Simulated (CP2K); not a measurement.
# AlH3 (SMILES [AlH3]) at PM6

Aim: the vertical ionisation energy of AlH3 at PM6, from 2 runs. 

The calculation is run with CP2K 2026.2.

3 further runs of the same task are left out: 1 that didn't finish, 2 set aside as unsound or not needed.

**1. The system as given**

The species is AlH3 (4 atoms), meant as a singlet with charge 0. SMILES: `[AlH3]`. The coordinates come from a PBE0-D4/def2-TZVP relaxation.

Bond lengths: Al1–H2 1.586 Å, Al1–H3 1.586 Å, Al1–H4 1.586 Å. Angles: H2–Al1–H3 120.0°, H2–Al1–H4 120.0°, H3–Al1–H4 120.0°.

**2. Energy and gradient at PM6**

Contents of molecule.inp:

```
&force_eval
  method QS
  &dft
    &qs
      method PM6
      eps_default 1.0E-10
      &se
        &coulomb
          cutoff [angstrom] 50
          rc_range [angstrom] 0
        &end
        &exchange
          cutoff [angstrom] 50
          rc_range [angstrom] 0
        &end
      &end
    &end
    &poisson
      periodic NONE
      poisson_solver ANALYTIC
    &end
    # SCF settings
    &scf
      scf_guess ATOMIC
      eps_scf 1.0E-07
      max_scf 80
      added_mos 8
      &diagonalization
        algorithm STANDARD
      &end
      &mixing
        method DIRECT_P_MIXING
        alpha 0.4
      &end
    &end
    # extra output
    &print
      &moments
        periodic F
        reference COM
        max_moment 1
      &end
      &mo ON
        energies T
        occupation_numbers T
        ndigits 6
        &each
          qs_scf 0
        &end
        add_last NUMERIC
      &end
      &hirshfeld OFF
      &end
    &end
  &end
  &subsys
    &cell
      abc 12.1 11.5 12.7
      periodic NONE
    &end
    &coord
      Al     0.013700    -0.014800    -0.005100
      H      0.633200     0.670900     1.283600
      H     -1.340800    -0.832000     0.105100
      H      0.749400     0.115700    -1.403900
    &end
    &topology
      &center_coordinates
      &end
    &end
  &end
  # extra output
  &print
    &forces ON
    &end
  &end
&end

&global
  project molecule
  run_type ENERGY_FORCE
  print_level MEDIUM
&end
```

The run is started by

```
$ OMP_NUM_THREADS=1 cp2k.psmp -i molecule.inp > molecule.out 2>&1
```

The log of the run:

```text
CP2K| version string:                                       CP2K version 2026.2
[...]
 GLOBAL| Method name                                                        CP2K
[...]
 GLOBAL| Run type                                                   ENERGY_FORCE
[...]
                             - Atoms:                                          4
[...]
                             - Spherical basis functions:                     12
[...]
 Number of electrons:                                                          6
[...]
     1 P_Mix/Diag. 0.40E+00    0.0     0.69660553        -1.6167733766 -1.62E+00
[...]
    13 DIIS/Diag.  0.57E-08    0.0     6.5930E-09        -3.2443674744 -3.52E-12
  *** SCF run converged in    13 steps ***
  Core-core repulsion energy [eV]:                             87.98801739674855
  Core Hamiltonian energy [eV]:                              -127.57042049687767
  Two-electron integral energy [eV]:                          -97.40265123477755
  Electronic energy [eV]:                                    -176.27174611426645
  Total energy [eV]:                                          -88.28372871751789
  Atomic reference energy [eV]:                                92.02798051310079
  Heat of formation [kcal/mol]:                                86.34450446777224
[...]
 SE_DIPOLE| Moment [Debye]          0.00080043      -0.00116748       0.00012165
 SE_DIPOLE| Derivative [a.u.]       0.00000000       0.00000000       0.00000000
 ENERGY| Total FORCE_EVAL ( QS ) energy [hartree]             -3.244367474396083
 FORCES| Atomic forces [hartree/bohr]
 FORCES|   Atom     x               y               z               |f|
 FORCES|      1  5.10908869E-05 -3.73149088E-05 -1.84111063E-05   6.58911980E-05
 FORCES|      2 -3.17619504E-03 -3.49272135E-03 -6.59101338E-03   8.10732846E-03
 FORCES|      3  6.90661459E-03  4.18562640E-03 -5.63631411E-04   8.09558360E-03
 FORCES|      4 -3.78151044E-03 -6.55590137E-04  7.17305590E-03   8.13525357E-03
 FORCES| Sum     0.00000000E+00  4.51028104E-17  6.93889390E-18
 FORCES| Total atomic force                                       4.56334499E-17
[...]
```

Wall time 1.2 s (1 thread of Intel Xeon Platinum 8488C (Sapphire Rapids), shared host); peak memory 0.19 GiB.

**3. The doublet cation, same level**

Contents of calc.inp:

```
&GLOBAL
  PROJECT_NAME calc
  RUN_TYPE ENERGY_FORCE
  PRINT_LEVEL MEDIUM
&END GLOBAL
&FORCE_EVAL
  METHOD Quickstep
  &DFT
    CHARGE 1
    MULTIPLICITY 2
    UKS T
    &QS
      METHOD PM6
      EPS_DEFAULT 1.0E-10
      &SE
        &COULOMB
          CUTOFF [angstrom] 50
          RC_RANGE [angstrom] 0
        &END COULOMB
        &EXCHANGE
          CUTOFF [angstrom] 50
          RC_RANGE [angstrom] 0
        &END EXCHANGE
      &END SE
    &END QS
    &POISSON
      PERIODIC NONE
      POISSON_SOLVER ANALYTIC
    &END POISSON
    &SCF
      SCF_GUESS ATOMIC
      EPS_SCF 1.0E-07
      MAX_SCF 50
      &OT ON
        MINIMIZER DIIS
        PRECONDITIONER FULL_ALL
      &END OT
      &OUTER_SCF
        EPS_SCF 1.0E-07
        MAX_SCF 10
      &END OUTER_SCF
    &END SCF
    &PRINT
      &MOMENTS
        PERIODIC F
        REFERENCE COM
        MAX_MOMENT 1
      &END MOMENTS
      &MO_CUBES
        NLUMO 3
        NHOMO -1
        WRITE_CUBE F
      &END MO_CUBES
      &HIRSHFELD OFF
      &END HIRSHFELD
    &END PRINT
  &END DFT
  &SUBSYS
    &CELL
      ABC [angstrom] 12.1 11.5 12.7
      PERIODIC NONE
    &END CELL
    &COORD
      Al     0.013700    -0.014800    -0.005100
      H      0.633200     0.670900     1.283600
      H     -1.340800    -0.832000     0.105100
      H      0.749400     0.115700    -1.403900
    &END COORD
    &TOPOLOGY
      &CENTER_COORDINATES
      &END CENTER_COORDINATES
    &END TOPOLOGY
  &END SUBSYS
  &PRINT
    &FORCES ON
    &END FORCES
  &END PRINT
&END FORCE_EVAL
```

The run is started by

```
$ OMP_NUM_THREADS=1 cp2k.psmp -i calc.inp > calc.out 2>&1
```

The log of the run:

```text
CP2K| version string:                                       CP2K version 2026.2
[...]
 GLOBAL| Method name                                                        CP2K
[...]
 GLOBAL| Run type                                                   ENERGY_FORCE
[...]
                             - Atoms:                                          4
[...]
                             - Spherical basis functions:                     12
[...]
 Number of electrons:                                                          3
[...]
     1 OT DIIS     0.15E+00    0.0     0.21005958        -1.9823802811 -1.98E+00
[...]
    21 OT DIIS     0.15E+00    0.0     0.00000008        -2.8254731719 -3.95E-13
  *** SCF run converged in    21 steps ***
  Core-core repulsion energy [eV]:                             87.98801739674855
  Core Hamiltonian energy [eV]:                              -107.81087455459559
  Two-electron integral energy [eV]:                         -114.12435579991728
  Electronic energy [eV]:                                    -164.87305245455423
  Total energy [eV]:                                          -76.88503505780568
  Atomic reference energy [eV]:                                92.02798051310079
  Heat of formation [kcal/mol]:                               349.20464565508956
[...]
 SE_DIPOLE| Moment [Debye]         -1.00260930      -0.17923460       1.90569273
 SE_DIPOLE| Derivative [a.u.]       0.00000000       0.00000000       0.00000000
 *** WARNING in qs_scf_post_se.F:140 :: Printing of MO cube files not ***
 *** implemented for Semi-Empirical method.                           ***
 ENERGY| Total FORCE_EVAL ( QS ) energy [hartree]             -2.825473171930406
 FORCES| Atomic forces [hartree/bohr]
 FORCES|   Atom     x               y               z               |f|
 FORCES|      1 -5.16220237E-02 -9.20284976E-03  9.81133589E-02   1.11246380E-01
 FORCES|      2  1.59471698E-02  8.28765956E-03 -7.03839418E-03   1.93012051E-02
 FORCES|      3 -2.68423637E-03 -5.89745890E-03 -1.81622343E-02   1.92834618E-02
 FORCES|      4  3.83590902E-02  6.81264909E-03 -7.29127304E-02   8.26686050E-02
 FORCES| Sum    -6.93889390E-18  1.99493200E-17  4.16333634E-17
 FORCES| Total atomic force                                       4.66846931E-17
[...]
```

Wall time 2.8 s (1 thread of Intel Xeon Platinum 8488C (Sapphire Rapids), shared host); peak memory 0.19 GiB.

**4. Summary of results**

At PM6:

| quantity | value |
| --- | --- |
| singlet AlH3: total energy | -3.24437 Eh |
| singlet AlH3: dipole moment | 0.00 D |
| singlet AlH3: HOMO energy | -11.64 eV |
| singlet AlH3: LUMO energy | 0.57 eV |
| singlet AlH3: HOMO–LUMO gap | 12.21 eV |
| singlet AlH3: heat of formation | 86.3 kcal/mol |
| singlet AlH3: largest force on an atom | 0.418 eV/Å |
| doublet cation: total energy | -2.82547 Eh |
| doublet cation: heat of formation at this unrelaxed shape | 349.2 kcal/mol |
| doublet cation: largest force on an atom | 5.721 eV/Å |
| vertical ionisation energy (to the doublet cation) | 11.399 eV |

**Reading.** Removing an electron at fixed nuclei costs 11.40 eV (263 kcal/mol). The largest force (singlet AlH3) is 0.42 eV/Å: the shape isn't a stationary point for this species at this level.
